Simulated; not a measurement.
Results at the PBE0-D4/def2-TZVP geometry: LUMO energy (B3LYP/def2-TZVPP) 0.82 eV; HOMO energy (B3LYP/def2-TZVPP) -6.87 eV; LUMO energy (ωB97M-V/def2-TZVPP) 2.61 eV.

(1) Which molecule gave them?
A. `C=CC(=C)C`
B. `CC#CCC`
C. `C#CC(C)C`
D. `CC=C1CC1`

Results:

(1) B. The others give `CC=C1CC1`: 0.19, -6.74, 2.44; `C=CC(=C)C`: -0.98, -6.51, 1.27; `C#CC(C)C`: 0.62, -7.43, 2.48.

B3LYP here is the variant with VWN-RPA as its local correlation; programs differ in this.

Wall-clock times of runs on species here: PBE0-D4/def2-TZVP vibrational analysis (3 runs), 2.7 min each. They ran on 4 threads of Arm Neoverse V1 or Intel Xeon Platinum 8488C. Shared hosts; development build.
